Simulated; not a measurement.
Mulliken charges of C₃H₃NO, SMILES `CC(=O)C#N` from r2SCAN/def2-TZVPP (PBE0-D4/def2-TZVP geometry).

```
atom   x (Å)   y (Å)   z (Å)  charge (e)
  C1  -0.352  -0.578   0.699      -0.123
  C2   0.632   0.005  -0.259       0.340
  O3   1.774  -0.338  -0.385      -0.253
  C4   0.100   1.098  -1.100      -0.177
  N5  -0.334   1.947  -1.744      -0.025
  H6  -0.726   0.205   1.365       0.078
  H7   0.121  -1.372   1.274       0.082
  H8  -1.214  -0.966   0.150       0.078
```

Q: By hand: the dipole of these point charges (1 e Å = 4.8032 D).

A: Σ q r = (-0.341, -0.257, 0.384) e Å, of length 0.574 e Å = 2.76 D.

Q: How does the dipole of the full density compare? (Best estimate.)

A: The calculation gave: (-0.331, -0.402, 0.521) e Å, 3.54 D; the point charges give 0.78 times that, at 10° from its direction.

Point charges leave out the atoms' own dipoles, such as those of lone pairs, and Mulliken's split depends on the basis, so the two needn't agree.

Wall times of runs on this molecule (8 atoms): PBE0-D4/def2-TZVPP single point, 2.1 s on 2 threads; PBE0-D4/def2-TZVP vibrational analysis, 73 s on one NVIDIA H100 GPU, with 2 threads. The processor was AMD EPYC 7R13. The hosts and some GPUs were shared, so the times are rough. The program was a development build.
